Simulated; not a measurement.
Input file for the program: U-B97M-V/def2-TZVPP on CH, 2S+1 = 2, a spin state set in the input, which need not be the lowest, a point of a bond scan (R = 1.126 Å).

Input:
```yaml
crystal:
  periodic: [false, false, false]
  atoms:
    - {symbol: H, position_ang: [0.00000000, 0.00000000, 0.00000000]}
    - {symbol: C, position_ang: [0.00000000, 0.00000000, 1.12619500]}
basis:
  gaussian:
    orbitals: def2-TZVPP
    pivot_positions_ang: [[0.00000000, 0.00000000, 0.00000000], [0.00000000, 0.00000000, 1.12619500]]
hamiltonian:
  xc: {name: B97M-V}
magnetization: {spin_polarized: true, initial_magnetization: 1}
output: {forces: true, orbitals: {seedname: ./end}}
```

The log:

```
WARN dft: RAYON_NUM_THREADS=1 ignored (pool sized by the plan → 1); use --threads N
Functional definition: B97M-V
integrals: 0.01 GiB planned
239 factors; their error is unknown
mean field: 0.11 GiB planned
mean field evaluation 1: about -1046.9728 eV, gradient 8.7e0 eV
mean field evaluation 2: about -1047.1319 eV, gradient 6.9e0 eV
mean field evaluation 4: about -1047.4277 eV, gradient 1.6e-1 eV
mean field evaluation 8: about -1047.4197 eV, gradient 2.0e-3 eV
mean field evaluation 16: about -1047.4197 eV, gradient 2.0e-5 eV
mean field evaluation 32: about -1046.4969 eV, gradient 6.0e0 eV
mean field -1047.41969701 eV, -38.4919638985 hartree, gradient 2.9e-6 eV, S^2 0.754175; 2 other end points of the search recorded, 0 dependent functions left out
the calculation of the forces begins
reference -1047.41973272 eV, -38.4919652110 hartree; 4, 3 occupied and 41, 42 virtual orbitals, 239 factors
Total energy: -1047.41973272 eV, -38.4919652110 hartree
Atom 0 at     0.000000     0.000000     0.000000 Å, force    -0.000000     0.000000     0.197631 eV/Å
Atom 1 at     0.000000     0.000000     1.126195 Å, force     0.000000    -0.000000    -0.197631 eV/Å
Dipole moment:    -0.000000     0.000000    -0.297200 e Å
```

The calculation finished and met its thresholds.

Cost: very roughly 1.4 core-seconds.
